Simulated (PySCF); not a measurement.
C4H9P2 (charge +1).
Cartesian coordinates in Å at the GFN2-xTB level; atoms count from 1:
```
atom  x, y, z in Å
C1     2.8809   -1.4913   -0.0047
C2     1.8814   -0.8329    0.1201
P3     0.4190    0.1028    0.2726
C4     0.5888    1.6500   -0.6324
C5    -1.0228   -0.8569   -0.2506
P6    -2.5538    0.2203    0.1320
H7     3.7625   -2.0620   -0.1039
H8     0.2738    0.3880    1.6133
H9     1.4648    2.1919   -0.2727
H10   -0.3032    2.2612   -0.4837
H11    0.7152    1.4381   -1.6960
H12   -1.0563   -1.7680    0.3554
H13   -0.9336   -1.1388   -1.3026
H14   -3.4534   -0.8124   -0.1081
H15   -2.6676    0.7180   -1.1664
```

Method used: TDDFT wB97X-D/def2-SVPD, vertical, gas phase, core orbitals frozen in the response (PySCF 2.14.0, density-fitted response routines).

Ground-to-excited transition dipoles (e·a0, same axes as the geometry; the sign carries no meaning), for the states with f of 0.002 or more among the lowest 8:

```csv
state,E (eV),μx,μy,μz
S2,6.241,0.145,0.001,-0.030
S3,6.252,-0.144,-0.023,0.002
S4,6.475,-0.529,0.175,-0.152
S5,6.875,-0.449,-0.249,-0.010
S6,7.091,-0.119,-0.169,0.169
S7,7.480,-0.322,0.228,-0.067
S8,7.752,-0.187,0.008,0.521
```

Work out the oscillator strengths.

f = (2/3) ΔE |μ|² with ΔE in hartree (27.2114 eV).

```tsv
state	|μ|² (au)	|μ| (D)	f
S2	0.022	0.38	0.003
S3	0.021	0.37	0.003
S4	0.333	1.47	0.053
S5	0.264	1.31	0.044
S6	0.071	0.68	0.012
S7	0.160	1.02	0.029
S8	0.307	1.41	0.058
```

What angle do the transition dipoles of S4 and S6 make?

|cos θ| = |μa·μb| / (|μa| |μb|) = 0.05, so θ ≈ 87° (taken between 0 and 90°, since the signs are arbitrary).

What peak molar absorption coefficient would the strongest computed level give as a lone Gaussian band 0.5 eV wide at half height?

ε(max) = 2.175×10⁸ f / FWHM, with the width in cm⁻¹. S8: 2.175×10⁸ × 0.0583 / 4033 ≈ 3100 L mol⁻¹ cm⁻¹.

The run took 70 s (with the writing of density and orbital grids) on one thread of an Arm Neoverse N1, no GPU, on a shared host, and the process peaked at 0.85 GiB of memory.

One conformer stands for the species.
